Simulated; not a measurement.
Input file for the program: R-wB97X-V/def2-TZVPPD on CH4 (SMILES C) with ghost functions, monomers drawn apart or pushed together. Files ending in .json are basis or fitting sets from the Basis Set Exchange.

Input:
```yaml
crystal:
  periodic: [false, false, false]
  atoms:
    - {symbol: C, position_ang: [-0.00756715, 0.05997987, -0.05705564]}
    - {symbol: H, position_ang: [-0.09634303, 1.05433247, 0.37836588]}
    - {symbol: H, position_ang: [-0.78962454, -0.58605539, 0.33942521]}
    - {symbol: H, position_ang: [-0.11048423, 0.12919195, -1.13877248]}
    - {symbol: H, position_ang: [0.97087872, -0.35944156, 0.17915124]}
basis:
  gaussian:
    orbitals: def2-TZVPPD.json
    ghost_atoms:
      - {symbol: O, position_ang: [0.19462302, 1.15513662, 4.84887980]}
      - {symbol: S, position_ang: [0.43612439, -0.25748708, 4.72665164]}
      - {symbol: O, position_ang: [-0.68283190, -1.15972830, 4.77845419]}
hamiltonian:
  xc: {name: wB97X-V}
scf: {lower_state_search: off}
```

Program output:

```
WARN dft: RAYON_NUM_THREADS=1 ignored (pool sized by the plan → 1); use --threads N
Functional definition: wB97X-V
these checks for a lower state are left out or cut short: stability, starts, cluster_reference, orbital_swaps, neighbouring_geometries, increment
integrals: 0.18 GiB planned
1089 factors; their error is unknown
integrals: 0.21 GiB planned
308 factors; integrals over basis functions are off by at most 3.4e-5 eV
mean field: 1.23 GiB planned
mean field evaluation 1: about -1100.5146 eV, gradient 3.1e1 eV
mean field evaluation 2: about -1101.6141 eV, gradient 2.0e1 eV
mean field evaluation 4: about -1102.5187 eV, gradient 1.2e-1 eV
mean field evaluation 8: about -1102.5111 eV, gradient 4.2e-2 eV
mean field -1102.51109043 eV, -40.5165352644 hartree, gradient 1.8e-6 eV, S^2 0.000000; 0 other end points of the search recorded, 0 dependent functions left out
reference -1102.51108899 eV, -40.5165352116 hartree; 5, 5 occupied and 231, 231 virtual orbitals, 1089 factors
Total energy: -1102.51108899 eV, -40.5165352116 hartree
Checks for a lower state left out: stability, starts, cluster_reference, orbital_swaps, neighbouring_geometries, increment
```

The run converged.

Cost: around 5 core-seconds (rough).
